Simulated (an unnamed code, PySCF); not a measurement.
System: sum formula H6SiN2O2 (charge 0, singlet). 
Structure (B3LYP-D3(BJ)/def2-TZVP (unnamed code) minimum search):
SMILES: N[Si](N)(O)O
```xyz
11

Si    -0.0057    -0.0156    -0.0031
O     -0.6135    -1.3154    -0.8085
O      1.6155    -0.1104    -0.3250
N     -0.4868     1.5601    -0.4653
N     -0.5584    -0.2067     1.5919
H     -0.0393    -1.6929    -1.4793
H      2.1712     0.5861     0.0318
H     -0.1067     1.9833    -1.2970
H     -1.4348     1.8617    -0.3034
H     -0.5116     0.5284     2.2756
H     -0.6978    -1.1159     1.9983
```
Charge 0, spin multiplicity 1.


Quantity: enthalpy of formation at 298 K (from the atomisation energy, B3LYP-D3(BJ)/def2-TZVP harmonic zero-point and thermal terms from the unnamed code, and the atoms' enthalpies of formation in the G2/97 table, which holds older values for B and Si; no spin-orbit terms, and no core term in the frozen-core levels), in kcal/mol. Valence correlation only, unless marked. UHF or UKS for open shells. No spin-orbit coupling. No relativistic terms. The coupled-cluster limit lacks core correlation, which all-electron functionals hold. CBS(X,Y): correlation extrapolated as X^-3; Hartree-Fock from the larger set. The bracket is a focal-point correction in the basis named.

```json
[
 {"level": "B3LYP-D4/def2-TZVPD", "program": "unnamed code + dftd4", "enthalpy of formation at 298 K (kcal/mol)": "-200.2", "minus last row": "7.9"},
 {"level": "PBE0-D3(BJ)/def2-TZVP", "program": "unnamed code + dftd3", "enthalpy of formation at 298 K (kcal/mol)": "-188.3", "minus last row": "19.8"},
 {"level": "TPSSh-D3(BJ)/def2-TZVPD", "program": "PySCF + dftd3", "enthalpy of formation at 298 K (kcal/mol)": "-188.0", "minus last row": "20.1"},
 {"level": "LC-wPBE/def2-TZVPD", "program": "unnamed code", "enthalpy of formation at 298 K (kcal/mol)": "-194.0", "minus last row": "14.1"},
 {"level": "RPA@PBE/cc-pV(Q+d)Z", "program": "unnamed code", "enthalpy of formation at 298 K (kcal/mol)": "-154.6", "minus last row": "53.5"},
 {"level": "CCSD(T)/cc-pV(D+d)Z", "program": "unnamed code", "enthalpy of formation at 298 K (kcal/mol)": "-85.3", "minus last row": "122.8"},
 {"level": "RI-MP2/CBS(cc-pV(T+d)Z,cc-pV(Q+d)Z)+[CCSD(T)-MP2]/cc-pV(T+d)Z", "program": "unnamed code", "enthalpy of formation at 298 K (kcal/mol)": "-208.1", "minus last row": "0.0"}
]
```
